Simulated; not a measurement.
C2H2FNO can be A, `FC1=NCO1`, or B, `N#COCF`.

Isolated molecules relaxed with PBE0-D4/def2-TZVP; ΔE leaves out vibrations. CCSD(T)/CBS is the MP2 limit (def2-TZVPP, def2-QZVPP) plus CCSD(T) − MP2 in def2-TZVPP, frozen cores. This one scheme is used for every species. Functionals use def2-TZVPP. B3LYP here is the variant with VWN-RPA as its local correlation; programs differ in this. One conformer a species, not always the lowest.

Question: Which isomer does CCSD(T)/CBS put lower? Give the gap. (Best estimate.)

Answer: the program gave: B, by 21.4 kJ/mol.

Question: Give E(B) − E(A) in kJ/mol with MP2/def2-TZVPP, ωB97M-V, CCSD/def2-TZVPP, CCSD(T)/def2-TZVPP, PBE-D4, B2PLYP, B3LYP. (Best estimate.)

Answer: Computed: MP2/def2-TZVPP -24.6, ωB97M-V -12.5, CCSD/def2-TZVPP -28.0, CCSD(T)/def2-TZVPP -24.3, PBE-D4 -0.6, B2PLYP -31.1, B3LYP -29.8. None reverses the order clearly.

Largest T1 diagnostic: 0.014.

In def2-TZVPP, CCSD(T) changes the Hartree–Fock value by +23.8 kJ/mol (the triples alone add +3.8 kJ/mol) and MP2 changes it by +23.5 kJ/mol.

Wall times of runs on species here (7 atoms): PBE-D4/def2-TZVPP single point (2 runs), 1.7 to 2.4 s each; PBE0-D4/def2-TZVP vibrational analysis, 1.7 min. They ran on 2 threads of AMD EPYC 7R13 or Arm Neoverse V1. The hosts were shared with other jobs. The program was a development build.
